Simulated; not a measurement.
The input, for the program:

```yaml
crystal:
  periodic: [false, false, false]
  atoms:
    - {symbol: Al, position_ang: [-1.811149, 0.000000, 0.000000]}
    - {symbol: H, position_ang: [-2.604073, 1.373384, 0.000000]}
    - {symbol: H, position_ang: [-2.604073, -1.373384, 0.000000]}
    - {symbol: H, position_ang: [-0.225302, 0.000000, 0.000000]}
    - {symbol: Cl, position_ang: [1.532851, 0.000000, 0.000000]}
basis:
  gaussian: {orbitals: cc-pVDZ}
magnetization: {spin_polarized: true, initial_magnetization: 1}
correlation: {method: ccsd_t, electrons: outside_noble_gas}
```

```sh
$ dft run in.yaml --threads 1 --pin off --events-out ev --progress --plain --max-ram 2393MiB
```

The program prints:

```
506 factors; integrals over basis functions are off by at most 1.6e-3 eV
mean field evaluation 1: about -19130.4617 eV, gradient 1.1e1 eV
mean field evaluation 2: about -19130.4630 eV, gradient 1.1e1 eV
mean field evaluation 4: about -19131.9847 eV, gradient 2.1e0 eV
mean field evaluation 8: about -19132.1358 eV, gradient 1.4e-1 eV
mean field evaluation 16: about -19132.0905 eV, gradient 1.0e0 eV
mean field evaluation 32: about -19131.7801 eV, gradient 6.1e0 eV
mean field evaluation 64: about -19130.5606 eV, gradient 2.1e-2 eV
mean field evaluation 96: about -19126.3520 eV, gradient 1.6e-1 eV
mean field evaluation 128: about -19132.0799 eV, gradient 1.1e0 eV
mean field -19132.13642899 eV, -703.0930455375 hartree, gradient 1.7e-6 eV, S^2 0.767326; 6 other end points of the search recorded, 0 dependent functions left out
determinant -19132.13642899 eV, -703.0930455375 hartree, with singles and doubles -19138.68444307 eV, -703.3336806164 hartree
determinant -19130.57694931 eV, -703.0357357162 hartree, with singles and doubles -19137.02263417 eV, -703.2726102660 hartree
determinant -19130.56056547 eV, -703.0351336213 hartree, with singles and doubles -19137.00638333 eV, -703.2720130585 hartree
10 core orbitals not correlated: weight in the atoms' cores, before any rotation towards them, 1.000 or more for the frozen orbitals, at most 0.000 for the correlated occupied ones
reference -19132.13642899 eV, -703.0930455375 hartree; 7, 6 occupied and 34, 35 virtual orbitals, 506 factors
second order -5.49685983 eV of doubles, -0.00000000 eV of singles
cycle   1  -6.54799869 eV  change    1.5e-5 eV  update   7.4e-4
cycle   2  -6.54817159 eV  change   -1.7e-4 eV  update   4.7e-4
cycle   3  -6.54821612 eV  change   -4.5e-5 eV  update   2.5e-4
cycle   4  -6.54820340 eV  change    1.3e-5 eV  update   7.6e-5
cycle   5  -6.54825585 eV  change   -5.2e-5 eV  update   2.5e-5
cycle   6  -6.54828950 eV  change   -3.4e-5 eV  update   6.5e-6
cycle   7  -6.54829744 eV  change   -7.9e-6 eV  update   2.4e-6
perturbative correction -0.10062396 eV, -0.0036978622 hartree
Total energy: -19138.78535038 eV, -703.3373888919 hartree
```

For the same geometry and basis UCCSDT(Q) lies 29.5 meV lower.

Ran on 1 thread of Arm Neoverse V1, shared host: 3.8 s wall, 0.13 GiB peak host memory.
